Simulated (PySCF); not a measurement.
A species of formula C4H6F2 has this rotational fingerprint, computed with PBE0-D3(BJ)/def2-SVP geometry optimisation, gas phase in PySCF:

| Property | Result |
| --- | --- |
| Rotational constants | A = 6371, B = 2038, C = 1869 MHz |
| Dipole components | \|μa\| = 0.71 D, \|μb\| = 1.08 D, \|μc\| = 1.24 D |
| Inertial defect | -56.81 u·Å² |
| κ | -0.92 |

Problem. Which structure is it? (One computed conformer of each.)
A. `[CH3:1][C@H:2]([F:3])/[CH:4]=[CH:5]\[F:6]` with C1–C2–C4–C5 -110°
B. `[CH3:1]/[CH:2]=[CH:3]\[CH:4]([F:5])[F:6]` with C2–C3–C4–F5 70°
C. `[F:1][CH2:2][C:3]1([F:4])[CH2:5][CH2:6]1` with F1–C2–C3–F4 180°
D. `[CH2:1]=[CH:2][CH2:3][CH:4]([F:5])[F:6]` with C1–C2–C3–C4 -122°, C2–C3–C4–F5 -60°

Solution. A. It is C[C@H](F)/C=C\F, a near-prolate asymmetric top, point group C1. The candidates at the same level (rigid rotor, commonest isotopes):

```json
{"SMILES": "C=CCC(F)F", "A (MHz)": "8086", "B (MHz)": "1950", "C (MHz)": "1676", "μa (D)": "1.69", "μb (D)": "0.63", "μc (D)": "0.47", "Δ (u·Å²)": "-20.05", "point group": "C1", "rotor": "near-prolate asymmetric top"}
{"SMILES": "C[C@H](F)/C=C\\F", "A (MHz)": "6371", "B (MHz)": "2038", "C (MHz)": "1869", "μa (D)": "0.71", "μb (D)": "1.08", "μc (D)": "1.24", "Δ (u·Å²)": "-56.81", "point group": "C1", "rotor": "near-prolate asymmetric top"}
{"SMILES": "C/C=C\\C(F)F", "A (MHz)": "6976", "B (MHz)": "2240", "C (MHz)": "1867", "μa (D)": "2.36", "μb (D)": "0.56", "μc (D)": "0.74", "Δ (u·Å²)": "-27.38", "point group": "C1", "rotor": "asymmetric top"}
{"SMILES": "FCC1(F)CC1", "A (MHz)": "5351", "B (MHz)": "3162", "C (MHz)": "2400", "μa (D)": "0.06", "μb (D)": "0.11", "μc (D)": "0.00", "Δ (u·Å²)": "-43.70", "point group": "Cs", "rotor": "asymmetric top"}
```

`C/C=C\C(F)F` has B 10 % too high; `C=CCC(F)F` has A 27 % too high; `FCC1(F)CC1` has B 55 % too high. No structure here is proved a minimum.

Run times: 4 timed runs behind this (PBE0-D3(BJ)/def2-SVP geometry optimisation; inputs of 12 atoms) took 31 to 87 s of wall time each, on one thread of Arm Neoverse N1 or Arm Neoverse V2 (where recorded). Some hosts were shared with other jobs.
